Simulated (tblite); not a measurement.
CHN, charge -1, doublet, at the geometry of the source list (a state made from the parent by changing its charge; the spin is typed, not shown lowest); IPEA1-xTB in tblite.

Input for tblite:
```
$ tblite run mol.xyz --method ipea1 --charge -1 --spin 1 --json tblite.json --no-restart

# file mol.xyz
3

C      1.08880000     0.18690000     0.00000000
N     -0.05270000    -0.00900000     0.00000000
H     -1.03620000    -0.17790000    -0.00000000
```

The log (banner, timings and long lists left out):

```
xTB calculator
 | screened Coulomb repulsion
 | Coulomb electrostatics
 |  * isotropic Klopman-Ohno-Mataga-Nishimoto electrostatics
 |  * onsite third-order electrostatics
 | DFT-D3(BJ) dispersion correction

halogen bonding energy    0.0000000000000E+00 Eh
repulsion energy          1.5037743181087E-01 Eh
dispersion energy        -3.4816963390386E-04 Eh
number of electrons       1.1000000000000E+01 e
integral cutoff           4.0000000000000E+01 bohr

------------------------------------------------------------
  cycle        total energy    energy error   density error
------------------------------------------------------------
      1     -6.636081561966  -6.7861108E+00   5.5006851E-01
      2     -6.548007451194   8.8074111E-02   4.5186418E-01
      3     -6.598931434094  -5.0923983E-02   3.2420554E-01
      4     -6.711641311356  -1.1270988E-01   1.9346084E-02
      5     -6.712010311936  -3.6900058E-04   7.3081873E-03
      6     -6.712027975564  -1.7663627E-05   3.9644385E-03
      7     -6.712046123467  -1.8147903E-05   1.0669584E-04
      8     -6.712046138837  -1.5370683E-08   1.8232113E-06
------------------------------------------------------------

electronic energy        -6.8620754010143E+00 Eh
total energy             -6.7120461388374E+00 Eh

Post processing:
 | Mayer-Wiberg bond orders

[Info] JSON dump of results written to 'tblite.json'
```
